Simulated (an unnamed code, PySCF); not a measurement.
System: CH$_{5}$O$_{2}$Si, charge 0, multiplicity 2. It need not be the lowest isomer of its formula. 
Coordinates optimised at B3LYP-D3(BJ)/def2-TZVP (unnamed code):
```xyz
9

Si    -0.7949     0.2114     0.1749
O     -1.2321    -1.3300    -0.2168
O      0.6723     0.7212    -0.3163
C      1.9153     0.1213     0.0325
H     -0.8667     0.0885     1.6611
H     -1.7567     1.1733    -0.3953
H      2.0095    -0.8671    -0.4218
H      2.7121     0.7627    -0.3407
H      2.0171     0.0256     1.1175
```
Charge 0, spin multiplicity 2.


Property: enthalpy of formation at 298 K (from the atomisation energy, B3LYP-D3(BJ)/def2-TZVP harmonic zero-point and thermal terms from PySCF, and the atoms' enthalpies of formation in the G2/97 table, which holds older values for B and Si; no spin-orbit terms, and no core term in the frozen-core levels), in kcal/mol. Cores are frozen in the correlated levels unless marked. Open shells are spin-unrestricted. Spin-orbit coupling is left out. Non-relativistic unless marked X2C. The coupled-cluster limit lacks core correlation, which all-electron functionals hold. CBS marks a two-point X^-3 extrapolation of the correlation energy; Hartree-Fock from the larger set.

```csv
level,program,enthalpy of formation at 298 K (kcal/mol)
PBE/def2-TZVPD,unnamed code,-83.3
```

Problem. What does CCSD(T)/CBS(cc-pV(T+d)Z,cc-pV(Q+d)Z) (unnamed code) give?

Solution. -76.6 kcal/mol
